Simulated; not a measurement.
fcc Ir was calculated with PBE (PAW).

A relaxed, unreconstructed slab of the (310) face has 20 atoms, two equal faces of 23.701 Å² each and an energy of -238697.1945 eV. A bulk cell of 10 atoms with the same orientation and in-plane k mesh has -119353.1144 eV. Energies are extrapolated to zero smearing.

Run with plane-wave cutoff 500 eV, 14×10×1 k mesh (along the axes of the cell as run), Fermi–Dirac smearing 0.1 eV, scalar-relativistic PAW data made under PBE.

Worked out: γ = (E_slab − N E_bulk per atom)/2A = [-238697.1945 − 20 × (-119353.1144/10)]/(2 × 23.701) = 0.1906 eV/Å². With 16.022 J/m² per eV/Å² this is 3.05 J/m², or 4.52 eV per surface cell and face.
